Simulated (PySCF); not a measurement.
Choosing a molecule for a target property.

All species are isolated and taken at one optimised geometry, non-relativistic unless stated; the electronic structure was computed with PySCF and density fitting.

Dipoles, sizes and rotational constants follow the conformer. The torsions of the flexible species, by atom-mapped SMILES:
- `[CH:1]#[C:2][CH2:3][Si@@H:4]1[CH2:5][C@H:6]1[F:7]`: C2–C3–Si4–C5 27°
- `[CH3:1][CH2:2][O:3][C@H:4]1[CH2:5][O:6]1`: C1–C2–O3–C4 74°, C2–O3–C4–C5 -154°
- `[CH3:1][CH2:2][O:3][CH2:4][CH:5]=[O:6]`: C1–C2–O3–C4 178°, C2–O3–C4–C5 -75°, O3–C4–C5–O6 162°
- `[CH2:1]=[CH:2][O:3][CH2:4][O:5][CH3:6]`: C1–C2–O3–C4 170°, C2–O3–C4–O5 -65°, O3–C4–O5–C6 -66°
- `[H]/[P:4]=[C:3](\[CH2:2][CH3:1])[C:5]([F:6])([F:7])[F:8]`: C1–C2–C3–P4 90°, C2–C3–C5–F6 56°
- `[O:1]=[CH:2][N:3]([SiH3:4])[SiH3:5]`: O1–C2–N3–Si4 180°
- `[F:1][CH2:2][C@H:3]1[CH:4]=[N:5]1`: F1–C2–C3–C4 81°
- `[CH:1]#[C:2][C:3]#[C:4][CH2:5][CH2:6][Cl:7]`: C4–C5–C6–Cl7 180°
- `[CH3:1][O:2][C@H:3]([C:4]#[N:5])[c:6]1[cH:7][n:8][o:9][cH:10]1`: C1–O2–C3–C4 -66°, O2–C3–C6–C7 57°
- `[CH2:1]=[C:2]=[C:3]=[CH:4]/[CH:5]=[CH:6]\[Cl:7]`: C3–C4–C5–C6 180°

Task: Wanted: static isotropic polarisability above 80 au (PBE0/def2-SVPD) and electronic spatial extent ⟨r²⟩ about the centre of nuclear charge above 720 bohr² (PBE0/def2-SVPD), at GFN2-xTB geometries. Which candidate meets both?
A. `C#CC[Si@@H]1C[C@H]1F`
B. `O=CN([SiH3])[SiH3]`
C. `CCO[C@H]1CO1`
D. `CCOCC=O`
E. `[H]/P=C(\CC)C(F)(F)F`
F. `C=COCOC`
G. `FC[C@H]1C=N1`

Result: A. Computed values:
```
             species  static isotropic polarisability  electronic spatial extent ⟨r²⟩ about the centre of nuclear charge
        FC[C@H]1C=N1                          40.2 au                                                          396 bohr²
        CCO[C@H]1CO1                          55.9 au                                                          623 bohr²
             CCOCC=O                          57.9 au                                                          801 bohr²
             C=COCOC                          60.7 au                                                          691 bohr²
  O=CN([SiH3])[SiH3]                          74.2 au                                                          744 bohr²
[H]/P=C(\CC)C(F)(F)F                          77.1 au                                                         1111 bohr²
C#CC[Si@@H]1C[C@H]1F                          83.0 au                                                         1043 bohr²
```

Task: Wanted: HOMO–LUMO gap between 7.2 eV and 7.6 eV (PBE0/def2-SVPD) and lowest triplet excitation (Tamm–Dancoff) below 6 eV (TDA PBE0/def2-SVPD), at GFN2-xTB geometries. Which candidate meets both?
A. `C#CC[Si@@H]1C[C@H]1F`
B. `[H]/P=C(\CC)C(F)(F)F`
C. `O=CN([SiH3])[SiH3]`
D. `C=COCOC`
E. `CCOCC=O`
F. `C#CC#CCCCl`
G. `CCO[C@H]1CO1`

Result: D. Computed values:
| species | HOMO–LUMO gap | lowest triplet excitation (Tamm–Dancoff) |
| --- | --- | --- |
| [H]/P=C(\CC)C(F)(F)F | 5.57 eV | 2.68 eV |
| CCOCC=O | 6.30 eV | 3.49 eV |
| C#CC#CCCCl | 6.54 eV | 3.80 eV |
| C#CC[Si@@H]1C[C@H]1F | 7.12 eV | 4.92 eV |
| C=COCOC | 7.38 eV | 4.28 eV |
| O=CN([SiH3])[SiH3] | 7.90 eV | 5.18 eV |
| CCO[C@H]1CO1 | 8.84 eV | 7.59 eV |

Task: Wanted: lowest singlet excitation above 7 eV (TDDFT PBE0/def2-SVPD) and smallest rotational constant above 1.6 GHz (GFN2-xTB), at GFN2-xTB geometries. Which candidate meets both?
A. `CCO[C@H]1CO1`
B. `CCOCC=O`
C. `CO[C@H](C#N)c1cnoc1`
D. `O=CN([SiH3])[SiH3]`
E. `C#CC[Si@@H]1C[C@H]1F`
F. `C=COCOC`
G. `FC[C@H]1C=N1`

Result: A. Computed values:
```csv
species,lowest singlet excitation,smallest rotational constant
CCOCC=O,4.10 eV,1.498 GHz
FC[C@H]1C=N1,5.05 eV,3.073 GHz
O=CN([SiH3])[SiH3],5.70 eV,1.649 GHz
C#CC[Si@@H]1C[C@H]1F,6.02 eV,1.138 GHz
CO[C@H](C#N)c1cnoc1,6.29 eV,0.773 GHz
C=COCOC,6.59 eV,1.887 GHz
CCO[C@H]1CO1,7.70 eV,2.091 GHz
```

Task: Wanted: HOMO energy above -6.7 eV (PBE0/def2-SVPD) and dipole moment below 3 D (PBE0/def2-SVPD), at GFN2-xTB geometries. Which candidate meets both?
A. `CCO[C@H]1CO1`
B. `CO[C@H](C#N)c1cnoc1`
C. `C(=C/C=C\Cl)=C=C`
D. `ClC1=CC=CC=C1`
E. `C#CC[Si@@H]1C[C@H]1F`

Result: C. Computed values:
| species | HOMO energy | dipole moment |
| --- | --- | --- |
| CO[C@H](C#N)c1cnoc1 | -8.28 eV | 4.33 D |
| CCO[C@H]1CO1 | -7.94 eV | 1.23 D |
| ClC1=CC=CC=C1 | -7.23 eV | 1.79 D |
| C#CC[Si@@H]1C[C@H]1F | -6.91 eV | 2.26 D |
| C(=C/C=C\Cl)=C=C | -6.51 eV | 1.40 D |

Run times: 11 timed runs behind this (TDDFT PBE0/def2-SVPD; inputs of 9 to 16 atoms) took 14 to 95 s of wall time each (median 28 s), on one thread of various Arm Neoverse and Intel Xeon processors (where recorded). Some hosts were shared with other jobs, which can slow a run.
